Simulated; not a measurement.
Two isomers of C5H12O: A = `CCC(C)(C)O`, B = `CCCCCO`.

Isolated molecules relaxed with PBE0-D4/def2-TZVP; ΔE leaves out vibrations. CBS: MP2 limit from def2 TZ/QZ plus the TZ coupled-cluster correction, frozen cores. DFT in def2-TZVPP. B3LYP here is the variant with VWN-RPA as its local correlation; programs differ in this. One conformer a species, not always the lowest.

Problem. Which is lower in electronic energy at CCSD(T)/CBS, and by how much? (Best estimate.)

Solution. The calculation gave: A, by 7.4 kcal/mol.

Problem. Give E(B) − E(A) in kcal/mol with CCSD/def2-TZVPP, CCSD(T)/def2-TZVPP, B2PLYP, MP2/def2-TZVPP, HF/def2-TZVPP, B3LYP, ωB97M-V. (Best estimate.)

Solution. Computed: CCSD/def2-TZVPP 6.7, CCSD(T)/def2-TZVPP 7.3, B2PLYP 6.0, MP2/def2-TZVPP 7.9, HF/def2-TZVPP 4.1, B3LYP 4.6, ωB97M-V 7.2. None reverses the order clearly.

Largest T1 diagnostic: 0.009.

In def2-TZVPP, CCSD(T) changes the Hartree–Fock value by +3.2 kcal/mol (the triples alone add +0.6 kcal/mol) and MP2 changes it by +3.8 kcal/mol. The D4 term adds +1.5 kcal/mol with B3LYP and +0.8 kcal/mol with PBE0; it sums over pairs of atoms, weighted by their polarisabilities, and B3LYP, whose exchange is more repulsive, gets the larger term.

Wall times of runs on species here (18 atoms): PBE0-D4/def2-TZVPP single point (2 runs), 1.9 to 5.5 s each; PBE0-D4/def2-TZVP relaxation (2 runs), 8.5 to 19 s each. They ran on one NVIDIA H100 GPU, with 2 threads of AMD EPYC 7R13. The hosts and some GPUs were shared with other jobs. The program was a development build.
